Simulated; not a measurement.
Cohesive energy (eV/atom) of 42 elemental solids other than molecular ones, computed with PBE (PAW) and with PBEsol (plane waves, PAW). The set holds measured phases with no doubt noted on the run or the magnetic state but for the caveats below. 60 more of the class have both values but aren't in it, for one of these reasons: built or high-temperature cells, doubts on the run or the magnetic state, unlike cells, values of zero, layered or molecular crystals. Solids without a value at one level (not run, failed, or a magnetic order lost), or held back for tests, aren't counted.

Every twentieth of the way through the set, in order of the shift (worked out from unrounded values):

| solid | PBE | PBEsol | shift (eV/atom) |
|---|---|---|---|
| bcc K | 0.87 | 0.93 | +0.06 |
| bcc Cs | 0.71 | 0.78 | +0.07 |
| bcc Li | 1.61 | 1.68 | +0.07 |
| fcc Sr | 1.61 | 1.81 | +0.20 |
| bcc Ba | 1.88 | 2.12 | +0.24 |
| grey tin (α-Sn) | 3.17 | 3.54 | +0.37 |
| hcp Tl | 2.01 | 2.39 | +0.38 |
| body-centred tetragonal In | 2.32 | 2.73 | +0.41 |
| diamond-structure Ge | 3.73 | 4.15 | +0.42 |
| α-phase Ga | 2.63 | 3.07 | +0.44 |
| hcp Cd | 0.75 | 1.20 | +0.45 |
| hcp Ti | 5.28 | 5.83 | +0.55 |
| fcc Ag | 2.53 | 3.09 | +0.56 |
| hcp Hf | 6.41 | 7.06 | +0.65 |
| fcc Ni | 4.76 | 5.47 | +0.72 |
| bcc Fe | 4.91 | 5.67 | +0.76 |
| bcc Mo | 6.31 | 7.12 | +0.81 |
| bcc Ta | 8.13 | 8.95 | +0.82 |
| fcc Rh | 5.73 | 6.68 | +0.95 |
| hcp Ru | 6.76 | 7.77 | +1.02 |
| hcp Os | 8.41 | 9.49 | +1.08 |

The shift from PBE to PBEsol has a median of +0.46 eV/atom, and eight in ten lie between +0.09 eV/atom and +0.95 eV/atom; PBEsol is the larger in 42 of 42. Each level is at its own cell, so the shift holds the change of volume too.

The program's runs of these crystals have no spin polarisation, but for bcc Fe, hcp Co, fcc Ni.

Density-functional runs with spin start from parallel moments for bcc Fe, parallel moments for hcp Co, parallel moments for fcc Ni.

Spin–orbit coupling is left out, also for the solids with elements from indium on (bcc Ta, body-centred tetragonal In, hcp Os, bcc Ba, white tin (β-Sn), grey tin (α-Sn), bcc W, hcp Tl, fcc Ir, hcp Re and 5 more); its size isn't shown.

Free atoms are spin-polarised, in the lowest state found; at levels without +SOC their spin–orbit coupling is left out. The Ta atom has five unpaired electrons under PBE but three (as in the real atom's ground state) under PBEsol, so the shift of bcc Ta also holds this change of atomic state. Each level is taken at its own relaxed cell. Caveats: the cell is over a tenth larger than the published one (PBE: hcp Tl). The program's density-functional and Hartree–Fock values are scalar-relativistic unless marked +SOC, with PAW data made under PBE.
